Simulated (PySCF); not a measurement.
**doublet NH+ at 4 levels**

We compute a comparison of 4 runs (U-revPBE/aug-cc-pVTZ, UB2PLYP/aug-cc-pVTZ, UM06-L/aug-cc-pVTZ, UPBE/aug-cc-pVTZ) of doublet NH+. Input form: a Python script.

The calculation is run with PySCF 2.14.0.

3 further runs of the same task are left out: 3 set aside as unsound or not needed. Runs told in other sessions of the task aren't counted.

## Step 1: Starting point

NH+ has 2 atoms, charge +1, and is taken as a doublet. As SMILES of the parent species, `[NH]`. The bond length is the one measured for the parent species. That shape belongs to the parent species and isn't relaxed for this state.

Bond lengths: N1–H2 1.036 Å.

## Step 2: The energy at U-revPBE/aug-cc-pVTZ (run 1)

input.xyz

```xyz
2
HN
N      0.000000     0.000000     0.000000
H      0.000000     0.000000     1.036210
```

job.py

```python
from pyscf import gto, dft

mol = gto.Mole()
mol.atom = 'input.xyz'
mol.basis = 'aug-cc-pvtz'
mol.spin = 1
mol.charge = 1
mol.verbose = 3
mol.max_memory = 1860
mol.build()

mf = dft.UKS(mol)
mf.xc = 'revpbe'
mf.grids.level = 5
mf.conv_tol = 1e-10
mf.kernel()
if not mf.converged:
    mf = mf.newton().run(mf.mo_coeff, mf.mo_occ)

e_tot = mf.e_tot
print('Final energy', e_tot)
```

The run is started by

```bash
$ OMP_NUM_THREADS=1 python job.py
```

The log of the run:

```text
converged SCF energy = -54.7241915359204  <S^2> = 0.75229175  2S+1 = 2.0022904
Final energy -54.72419153592045
```

Run time: 7.5 s. Hardware: 1 thread of Arm Neoverse V1, shared host; peak memory 0.32 GiB.

## Step 3: The energy at UB2PLYP/aug-cc-pVTZ (run 2)

job.py

```python
from pyscf import gto, dft, mp

mol = gto.M(
    atom='''
N    0.000000   0.000000   0.000000
H    0.000000   0.000000   1.036210
''',
    charge=1,
    basis='aug-cc-pvtz',
    spin=1,
    max_memory=1860,
    verbose=3,
)

mf = dft.UKS(mol, xc='0.53*HF + 0.47*B88, 0.73*LYP')
mf.grids.level = 5
mf.conv_tol = 1e-10
mf.kernel()
if not mf.converged:
    mf = mf.newton().run(mf.mo_coeff, mf.mo_occ)

pt = mp.MP2(mf, frozen=1).run()
etot = mf.e_tot + 0.27 * pt.e_corr
print('PT2 part  %.8f' % (0.27 * pt.e_corr))
print('Final energy', etot)
```

The run is started by

```bash
$ OMP_NUM_THREADS=1 python job.py
```

The log of the run:

```text
converged SCF energy = -54.6670295405765  <S^2> = 0.7537033  2S+1 = 2.0036999
E(UMP2) = -54.8024398100246  E_corr = -0.135410269448103
E(SCS-UMP2) = -54.8124517819806  E_corr = -0.145422241404054
PT2 part  -0.03656077
Final energy -54.70359031332753
```

Run time: 5.1 s. Hardware: 1 thread of Arm Neoverse V1, shared host; peak memory 0.32 GiB.

Run 3 isn't shown in full; the table further down has it.

## Step 4: The energy at UPBE/aug-cc-pVTZ (run 4)

run.py

```python
from pyscf import gto, dft

molecule = gto.Mole()
molecule.atom = '''
N    0.000000   0.000000   0.000000
H    0.000000   0.000000   1.036210
'''
molecule.spin = 1
molecule.verbose = 3
molecule.basis = 'aug-cc-pvtz'
molecule.charge = 1
molecule.max_memory = 1860
molecule.build()

myscf = dft.UKS(molecule, xc='pbe')
myscf.conv_tol = 1e-10
myscf.grids.level = 5
myscf.kernel()
if not myscf.converged:
    myscf = myscf.newton().run(myscf.mo_coeff, myscf.mo_occ)

energy = myscf.e_tot
print('E(%s) = %.9f' % ('PBE', energy))
```

The run is started by

```bash
$ OMP_NUM_THREADS=1 python run.py
```

The log of the run:

```text
WARN: HOMO -0.228797673559066 >= LUMO -0.228797673559067

converged SCF energy = -54.6649210114525  <S^2> = 0.75211072  2S+1 = 2.0021096
E(PBE) = -54.664921011
```

It took 9.6 s on 1 thread of Arm Neoverse V1, shared host; peak memory 0.32 GiB.

## Step 5: All runs side by side

| run | level | frozen core orbitals | energy (Eh) | HOMO energy (eV) | LUMO energy (eV) | ⟨S²⟩ | wall time |
| --- | --- | --- | --- | --- | --- | --- | --- |
| 1 | U-revPBE/aug-cc-pVTZ | – | -54.724192 | -20.46 | -19.58 | 0.752 | 7.5 s |
| 2 | UB2PLYP/aug-cc-pVTZ | 1 | -54.703590 | -24.69 | -15.15 | 0.754 | 5.1 s |
| 3 | UM06-L/aug-cc-pVTZ | – | -54.731771 | -20.65 | -18.60 | 0.753 | 18 s |
| 4 | UPBE/aug-cc-pVTZ | – | -54.664921 | -20.47 | -19.72 | 0.752 | 9.6 s |

## Step 6: Outcome

| quantity | value |
| --- | --- |
| run 4: total energy | -54.66492 Eh |
| run 4: HOMO energy (highest over α and β) | -20.47 eV |
| run 4: LUMO energy (lowest over α and β) | -19.72 eV |
| run 4: ⟨S²⟩ | 0.752 |

Totals of different functionals can't be ranked against each other. All runs together took 40 s, the longest 18 s.
